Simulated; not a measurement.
One change: `NC(N)(O)O` becomes `NC(O)(O)F`.

PBE0-D4/def2-TZVP geometries, multiplicity 1. Each molecule was computed in one conformer, which needn't be the lowest.

```json
{"property": "ideal-gas entropy at 298 K and 1 bar (rigid rotor, harmonic PBE0-D4/def2-TZVP) / J/(mol·K)", "`NC(N)(O)O`": "301"}
{"property": "HOMO–LUMO gap (B3LYP/def2-TZVPP) / eV", "`NC(N)(O)O`": "7.56"}
{"property": "HOMO–LUMO gap (ωB97M-V/def2-TZVPP) / eV", "`NC(N)(O)O`": "12.03"}
{"property": "LUMO energy (B3LYP/def2-TZVPP) / eV", "`NC(N)(O)O`": "0.35"}
{"property": "HOMO energy (PBE0/def2-TZVPP) / eV", "`NC(N)(O)O`": "-7.45"}
{"property": "HOMO energy (PBE/def2-TZVPP) / eV", "`NC(N)(O)O`": "-5.83"}
```

Task: What does the change do to each property? (An estimate is asked.)

Result: The calculation gave: 
| property | `NC(O)(O)F` | shift |
| --- | --- | --- |
| ideal-gas entropy at 298 K and 1 bar (rigid rotor, harmonic PBE0-D4/def2-TZVP) / J/(mol·K) | 302 | 1 |
| HOMO–LUMO gap (B3LYP/def2-TZVPP) / eV | 8.54 | 0.98 |
| HOMO–LUMO gap (ωB97M-V/def2-TZVPP) / eV | 13.06 | 1.03 |
| LUMO energy (B3LYP/def2-TZVPP) / eV | 0.52 | 0.17 |
| HOMO energy (PBE0/def2-TZVPP) / eV | -8.28 | -0.83 |
| HOMO energy (PBE/def2-TZVPP) / eV | -6.64 | -0.81 |

With PBE0 the HOMO falls by 0.83 eV and the LUMO rises by 0.19 eV, so the gap widens by about 1.02 eV. PBE moves the HOMO by -0.81 eV and ωB97M-V by -0.84 eV. The zero-point energy changes by -66.9 kJ/mol with -6 modes.

B3LYP here is the variant with VWN-RPA as its local correlation; programs differ in this.

Positive LUMOs are unbound, so they and the gaps depend on the basis.

Wall times of runs on species here (9 to 11 atoms): PBE0-D4/def2-TZVPP single point (2 runs), 2 to 2.7 s each; B97M-V/def2-TZVPP single point (2 runs), 6.5 to 7.5 s each; wB97M-V/def2-TZVPP single point (2 runs), 8.5 s each; PBE0-D4/def2-TZVP relaxation (2 runs), 15 to 23 s each; PBE0-D4/def2-TZVP vibrational analysis (2 runs), 99 s to 1.8 min each. They ran on 2 to 4 threads of AMD EPYC 7B13 or Arm Neoverse V2. The hosts were shared, and the program was a development build.
